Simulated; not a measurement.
Trial structure: Acetylene (intended: SMILES C#C), bond C1-C2 stretched by 0.5 A.

```xyz
4

C     -0.7849     0.0943    -0.3037
C      0.7925    -0.0804     0.2878
H     -1.7783     0.2329    -0.6169
H      1.7707    -0.2467     0.6328
```
Charge 0, spin multiplicity 1.

**Question.** Where does a relaxation with B3LYP (VWN5)-D3(BJ)/def2-TZVP, restricted as run take it?

**Answer.** After 6 energy evaluations the energy has fallen by 134.9 kcal/mol and the intended bonds are there. The end point (D∞h): minimum.

Final geometry:
```xyz
4

C     -0.5598     0.0742    -0.1983
C      0.5597    -0.0744     0.1985
H     -1.5539     0.2065    -0.5507
H      1.5540    -0.2063     0.5504
```

Bonds are judged by distance (1.2 times the sum of covalent radii, 1.32 for bridging hydrogen, 1.5 where pieces are held stiffly; atoms across a flat four-ring of two O, N, S or halogen bridges, and doubly bridged s-block atoms, are not joined).
